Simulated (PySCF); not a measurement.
Gas-phase reaction: 4 C3H8 + 4 O = C4H8 (1-butene) + 4 CH3OCH3

Computed with PySCF and rigid-rotor harmonic-oscillator thermochemistry at 1 bar. Table values come from the NASA 1993 polynomials. S°(298 K) at PBE0/def2-TZVP differs from the NASA 1993 table for C4H8 (1-butene) (-15 J/mol/K); whether the harmonic model or the table's entry is off was not settled. † marks an energy on the PBE0/def2-TZVP geometry and frequencies; other levels use their own. CCSD(T) freezes the core. 6-31G* has spherical d functions here. Open shells (unrestricted): O (multiplicity 3, electronic degeneracy 9); the rest are closed-shell singlets. Spin-orbit splitting is ignored; it lowers the true energy and changes the entropy of O. B3LYP is the form with VWN-RPA correlation. CCSD(T) isn't extrapolated to the basis-set limit. The harmonic model lacks anharmonicity and excited electronic states, which grow with temperature; levels with a mode under 35 cm⁻¹ are left out. Internal rotation in C3H8, C4H8 (1-butene), CH3OCH3 is treated as a harmonic vibration of one conformer, which makes the entropy rough.

log10 K (1 bar standard state):

```csv
T (K),table,B3LYP/6-31G*,CCSD(T)/def2-SVP†,HF/6-31G*,PBE/def2-TZVP†,PBE0/def2-SVP†
500,119.0,115.1,98.7,24.1,130.1,115.4
600,95.9,92.5,78.8,16.7,105.0,92.8
1800,18.5,16.9,12.3,-8.6,21.1,17.0
2000,14.6,13.1,9.0,-9.8,16.8,13.2
2500,7.5,6.3,3.0,-12.2,9.2,6.3
```
Ten kJ in ΔG° is worth 1.04 decades in K at 500 K and 0.21 at 2500 K.
